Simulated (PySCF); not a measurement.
Gas-phase reaction: (CH3)3Si + 3 C3H5 (allyl) = Si(CH3)4 + 2 C4H6 (cyclic)

Method: PySCF energies (xtb for GFN2) plus ideal-gas RRHO corrections (1 bar). S°(298 K) at PBE0/def2-TZVP differs from the NASA 1993 table for C3H5 (allyl) (-17 J/mol/K); whether the harmonic model or the table's entry is off was not settled. † marks an energy on the PBE0/def2-TZVP geometry and frequencies; other levels use their own. 6-31G* has spherical d functions here. Open shells (unrestricted): (CH3)3Si (multiplicity 2), C3H5 (allyl) (multiplicity 2); the rest are closed-shell singlets. GFN2 has no spin-polarisation term. B3LYP is the form with VWN-RPA correlation. (CH3)3Si: computed as isolated molecules; such fragments, hydroxides, amides, oligomers or adducts are transient or little studied in the gas. The harmonic model lacks anharmonicity and excited electronic states, which grow with temperature; levels with a mode under 35 cm⁻¹ are left out. Internal rotation in (CH3)3Si, Si(CH3)4 is treated as a harmonic vibration of one conformer, which makes the entropy rough. Warning, spin contamination: C3H5 (allyl) (HF/6-31G*).

ΔH° and ΔS° at 298 K: B3LYP/6-31G* -360 kJ, -231 J/K; B3LYP/def2-TZVP† -329 kJ, -230 J/K; BLYP/def2-TZVP† -301 kJ, -230 J/K; GFN2-xTB -587 kJ, -224 J/K; HF/6-31G* -132 kJ, -234 J/K.

With the heat capacities included, give log10 K (1 bar) at 600, 1400, 1600, 2000, 2500 K from B3LYP/6-31G*, B3LYP/def2-TZVP†, BLYP/def2-TZVP†, GFN2-xTB, HF/6-31G*.


```tsv
T (K)	B3LYP/6-31G*	B3LYP/def2-TZVP†	BLYP/def2-TZVP†	GFN2-xTB	HF/6-31G*
600	19.1	16.4	14.0	39.2	-1.0
1400	0.9	-0.2	-1.2	9.7	-8.1
1600	-0.8	-1.7	-2.6	7.0	-8.7
2000	-3.1	-3.8	-4.5	3.2	-9.6
2500	-4.9	-5.4	-6.0	0.2	-10.3
```
